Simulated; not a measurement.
Mulliken charges of C$_{2}$H$_{4}$N$_{2}$, SMILES `C=NC=N` from B3LYP/def2-TZVPP (PBE0-D4/def2-TZVP geometry).

```csv
atom,x (Å),y (Å),z (Å),charge (e)
C1,-0.487,1.299,-0.211,-0.077
N2,-0.471,0.195,0.406,-0.178
C3,0.451,-0.761,-0.057,0.042
N4,0.591,-1.905,0.449,-0.221
H5,0.172,1.519,-1.062,0.080
H6,-1.179,2.077,0.103,0.129
H7,1.077,-0.472,-0.912,0.076
H8,-0.062,-2.010,1.228,0.150
```

Question: By hand: the dipole of these point charges (1 e Å = 4.8032 D).

Answer: Σ q r = (-0.056, 0.306, -0.114) e Å, of length 0.331 e Å = 1.59 D.

Question: How does the dipole of the full density compare? (Estimate.)

Answer: The calculation gave: (-0.122, 0.576, -0.197) e Å, 2.98 D; the point charges give 0.53 times that, at 2° from its direction.

Point charges leave out the atoms' own dipoles, such as those of lone pairs, and Mulliken's split depends on the basis, so the two needn't agree.

B3LYP here is the variant with VWN-RPA as its local correlation; programs differ in this.

Wall times of runs on this molecule (8 atoms): PBE0-D4/def2-TZVPP single point, 2.5 s; PBE0-D4/def2-TZVP relaxation, 19 s; PBE0-D4/def2-TZVP vibrational analysis, 77 s. They ran on 2 threads (processor not recorded). The program was a development build.
